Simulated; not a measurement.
Results of revPBE (plane waves, PAW) for chalcopyrite AgGaSe2.

Settings: plane-wave cutoff 520 eV, 8×8×8 k mesh, Fermi–Dirac smearing 0.01 eV, no spin polarisation, scalar-relativistic PAW data made under PBE.

The volume scan:

```json
[
 {"V (Å³/atom)": "25.477", "E − E_lowest (meV/atom)": "6.47", "P (GPa)": "2.026"},
 {"V (Å³/atom)": "26.007", "E − E_lowest (meV/atom)": "1.57", "P (GPa)": "0.955"},
 {"V (Å³/atom)": "26.538", "E − E_lowest (meV/atom)": "0.00", "P (GPa)": "0.008"},
 {"V (Å³/atom)": "27.069", "E − E_lowest (meV/atom)": "1.39", "P (GPa)": "-0.830"},
 {"V (Å³/atom)": "27.600", "E − E_lowest (meV/atom)": "5.42", "P (GPa)": "-1.580"}
]
```

Estimate the bulk modulus from the pressures at 26.007 and 27.069 Å³/atom, and compare it with a fit to all energies.

B = −V dP/dV. Between V = 26.007 and 27.069 Å³/atom, dP/dV = (-0.830 − (0.955))/(27.069 − 26.007) = -1.68 GPa per Å³/atom; at the midpoint 26.538 Å³/atom this gives B ≈ 44.6 GPa. The third-order Birch–Murnaghan fit gives V0 = 26.543 Å³/atom, B0 = 44.6 GPa, B′ = 5.0, which lies within 1 % of that estimate.

Shape and atoms are relaxed at each volume.

Note: the bulk modulus comes from volumes at which shape and atoms were relaxed.

Computed values are for the static lattice.

The result took around 60 core-minutes (rough).
